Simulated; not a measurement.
The input, for the program:

```yaml
crystal:
  periodic: [false, false, false]
  atoms:
    - {symbol: Sn, position_ang: [0.000000, -0.012328, 0.000000]}
    - {symbol: H, position_ang: [0.000000, -0.153539, -1.901410]}
    - {symbol: H, position_ang: [0.000000, 1.758989, 0.000000]}
    - {symbol: H, position_ang: [0.000000, -0.153539, 1.901410]}
basis:
  gaussian: {orbitals: def2-SVPD}
total_charge: -1
magnetization: {spin_polarized: false, initial_magnetization: 4}
hamiltonian: {xc: r2scan}
correlation: {method: fic_mrcisd_q, electrons: valence, active_space: {window: {electrons: 6, orbitals: 6}}}
```

```sh
$ dft run in.yaml --threads 1 --pin off --events-out ev --progress --plain --max-ram 2393MiB
```

Question: One thing in this input was set wrong on purpose, beside settings that are merely unusual. What is the gravest fault, and what does the program do?

Answer: Active space on a functional. How the run ends: refused.
```
Error: invalid value for `correlation.active_space`: it starts from restricted Hartree–Fock orbitals; set hamiltonian.xc: hf without magnetization.spin_polarized
```

The run behind this (4 atoms in its input) lasted 0.03 s of wall time on one thread of Arm Neoverse V1. The host was shared, so the time is rough. The program was a development build.
